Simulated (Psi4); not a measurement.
**NO2F (nitryl fluoride): a chain of runs**

Wanted: a geometry optimisation (PBE-D4/def2-TZVP), then the harmonic vibrations of NO2F (nitryl fluoride). 

The calculation is run with Psi4 1.11.

### 1 The structure to begin with

NO2F: 4 atoms, total charge 0, spin state singlet. SMILES: `O=[N+]([O-])F`. The coordinates come from a GFN2-xTB relaxation. The run starts from this shape.

Bond lengths: O1–N2 1.145 Å, N2–O3 1.145 Å. Angles: O1–N2–O3 140.2°. A long bond or contact: N2–F4 1.545 Å.

### 2 A geometry optimisation at PBE-D4/def2-TZVP (density fitting) (run 1)

input.dat reads:

```
memory 1600 MB

molecule m {
  O      0.35666691     0.88051789     2.10829185
  N      0.20732185    -0.18564669     0.23058438
  O      0.89860257    -2.01098985    -0.70492454
  F     -1.46259133     1.31611866    -1.63395169
  units bohr
}

set geom_maxiter 60

result, w = opt('pbe-d4/def2-TZVP', return_wfn=True)
```

Launch:

```bash
$ psi4 -i input.dat -o output.dat -n 1
```

output.dat:

```text
[...]
  Running in c1 symmetry.
[...]
  Nuclear repulsion =  123.467880134202574
[...]
  Multiplicity = 1
[...]
  Nalpha       = 16
  Nbeta        = 16
[...]
    Number of basis functions: 124
[...]
   @DF-RKS iter   1:  -304.61503082377237    1.05821e-01   5.57672e-03 ADIIS/DIIS
[...]
   @DF-RKS iter   9:  -304.76213334482111   -2.21689e-12   1.09886e-09 DIIS
[...]
    Orbital Energies [Eh]
    ---------------------
    Doubly Occupied:
       1A    -24.281516     2A    -18.871786     3A    -18.871781
       4A    -14.308449     5A     -1.244257     6A     -1.087372
       7A     -1.082400     8A     -0.643070     9A     -0.567790
      10A     -0.567496    11A     -0.536724    12A     -0.383652
      13A     -0.366637    14A     -0.360961    15A     -0.360034
      16A     -0.316795
[...]
  @DF-RKS Final Energy:  -304.76213334482111
   => Energetics <=
    Nuclear Repulsion Energy =            121.3398322806109491
    One-Electron Energy =                -660.1580300567862878
    Two-Electron Energy =                 268.1602195297915614
    DFT Exchange-Correlation Energy =     -34.1025840026719607
    Empirical Dispersion Energy =          -0.0015710957653841
    VV10 Nonlocal Energy =                  0.0000000000000000
    Total Energy =                       -304.7621333448211089
[...]
 Multipole Moments:
 ------------------------------------------------------------------------------------
     Multipole            Electronic (a.u.)      Nuclear  (a.u.)        Total (a.u.)
 ------------------------------------------------------------------------------------
 L = 1.  Multiply by 2.5417464519 to convert [e a0] to [Debye]
 Dipole X            :         -0.5160463            0.6986564            0.1826101
 Dipole Y            :          0.4650180           -0.6295073           -0.1644893
 Dipole Z            :         -0.5772719            0.7814842            0.2042122
 Magnitude           :                                                    0.3195400
[...]
  -Total Gradient:
     Atom            X                  Y                   Z
    ------   -----------------  -----------------  -----------------
       1       -0.000007816955     0.000141881047     0.000215282837
       2       -0.000088430460     0.000113873877    -0.000133216471
       3        0.000058858842    -0.000214346122    -0.000131515141
       4        0.000049756585    -0.000052457228     0.000063175797
[...]
    Final optimized geometry and variables:
    Molecular point group: c1
    Full point group: C1
    Geometry (in Bohr), charge = 0, multiplicity = 1:
    O            0.441529081244     0.830274073938     2.241407582690
    N            0.248750933762    -0.224013010241     0.278120855540
    O            0.995265548182    -2.124964956692    -0.634172631537
    F           -1.392995239178     1.255123427191    -1.558137938543
    Psi4 run time: 0:00:32.93
[...]
```

The script printed:

```text
Optimizer: Optimization complete!
```

It took 35 s on 1 thread of Intel Xeon Platinum 8488C (Sapphire Rapids), shared host; peak memory 0.55 GiB.

The path in brief:

| step | energy from the first frame kept (eV) | largest force (eV/Å) |
| --- | --- | --- |
| 0 | 0.0000 | 3.4763 |
| 1 | -0.1167 | 1.0150 |
| 2 | -0.0715 | 1.5958 |
| 3 | -0.1222 | 0.7558 |
| 4 | -0.1329 | 0.1140 |
| 5 | -0.1331 | 0.0133 |

After the run. Bond lengths: O1–N2 1.184 Å, N2–O3 1.184 Å, N2–F4 1.520 Å. Angles: O1–N2–O3 136.9°, O1–N2–F4 111.6°, O3–N2–F4 111.6°.

### 3 Vibrational wavenumbers at PBE-D4/def2-TZVP (density fitting) (run 2)

calc.dat reads:

```
memory 1600 MB

molecule m {
  0 1
  O      0.194517     0.474559     1.142403
  N      0.092503    -0.083346     0.103477
  O      0.487541    -1.089286    -0.379288
  F     -0.776272     0.699380    -0.868229
  units angstrom
}

set basis def2-TZVP
set reference rks
set t 298.15
set rotational_symmetry_number 2

e, wfn = frequency("pbe-d4", return_wfn=True)
print_variables()
```

Launch:

```bash
$ psi4 calc.dat calc.out -n 1
```

calc.out:

```text
[...]
  Running in c1 symmetry.
[...]
  Nuclear repulsion =  121.339853602289651
[...]
  Multiplicity = 1
[...]
  Nalpha       = 16
  Nbeta        = 16
[...]
    Number of basis functions: 124
[...]
   @DF-RKS iter   1:  -304.61269271218526   -1.66394e-02   5.64837e-03 ADIIS/DIIS
[...]
   @DF-RKS iter  12:  -304.76213341790805    0.00000e+00   1.71821e-09 DIIS
[...]
  @DF-RKS Final Energy:  -304.76213341790805
   => Energetics <=
    Nuclear Repulsion Energy =            121.3383664039992880
    One-Electron Energy =                -660.1549630945236231
    Two-Electron Energy =                 268.1587084765629925
    DFT Exchange-Correlation Energy =     -34.1026741163358196
    Empirical Dispersion Energy =          -0.0015710876108818
    VV10 Nonlocal Energy =                  0.0000000000000000
    Total Energy =                       -304.7621334179080463
[...]
 Multipole Moments:
 ------------------------------------------------------------------------------------
     Multipole            Electronic (a.u.)      Nuclear  (a.u.)        Total (a.u.)
 ------------------------------------------------------------------------------------
 L = 1.  Multiply by 2.5417464519 to convert [e a0] to [Debye]
 Dipole X            :         -0.5157305            0.6986566            0.1829260
 Dipole Y            :          0.4645395           -0.6295076           -0.1649681
 Dipole Z            :         -0.5775367            0.7818733            0.2043366
 Magnitude           :                                                    0.3200467
[...]
  -Total Gradient:
     Atom            X                  Y                   Z
    ------   -----------------  -----------------  -----------------
       1        0.000042303741     0.000053575947     0.000225394443
       2       -0.000027848377    -0.000060463970    -0.000275578909
       3       -0.000000642946     0.000011080883     0.000061774755
       4       -0.000001386261    -0.000015655807     0.000001575740
[...]
  ==> Harmonic Vibrational Analysis <==
[...]
  Freq [cm^-1]                 527.4404            544.5798            726.6030
[...]
  IR activ [km/mol]             3.7081             72.0859              8.7610
[...]
  Freq [cm^-1]                 809.4125           1336.4954           1846.5165
[...]
  IR activ [km/mol]            205.6395            178.9590            426.2881
[...]
  Total E_0, Enthalpy at 0 [K]                                                         -304.74894037 [Eh]
[...]
  Total H, Enthalpy at  298.15 [K]                                                     -304.74457696 [Eh]
[...]
  Total G, Gibbs energy at  298.15 [K]                                                 -304.77411626 [Eh]
[...]
```

The script printed:

```text
Warning: used thermodynamics relations inappropriate for low-frequency modes: ['527.4404' '544.5798']
```

It took 1.8 min on 1 thread of Intel Xeon Platinum 8488C (Sapphire Rapids), shared host; peak memory 0.54 GiB.

### 4 What came out

| quantity | value |
| --- | --- |
| run 1, PBE-D4/def2-TZVP: total energy at the end | -304.76213 Eh |
| run 1, PBE-D4/def2-TZVP: dipole moment | 0.81 D |
| run 1, PBE-D4/def2-TZVP: HOMO energy | -8.62 eV |
| run 1, PBE-D4/def2-TZVP: LUMO energy | -3.92 eV |
| run 1, PBE-D4/def2-TZVP: HOMO–LUMO gap | 4.70 eV |
| run 1, PBE-D4/def2-TZVP: dispersion energy | -4.12 kJ/mol |
| run 2, PBE-D4/def2-TZVP: lowest harmonic wavenumber | 527 cm⁻¹ |
| run 2, PBE-D4/def2-TZVP: highest harmonic wavenumber | 1847 cm⁻¹ |
| run 2, PBE-D4/def2-TZVP: zero-point energy | 34.6 kJ/mol |
| run 2, PBE-D4/def2-TZVP: ideal-gas entropy at 298.15 K (symmetry number 2 as used) | 62.2 cal/(mol K) |

The optimisation (run 1, PBE-D4/def2-TZVP) took 6 steps and changed the energy by -0.133 eV. All 6 modes (run 2, PBE-D4/def2-TZVP) are real, so the shape is a minimum at this level.
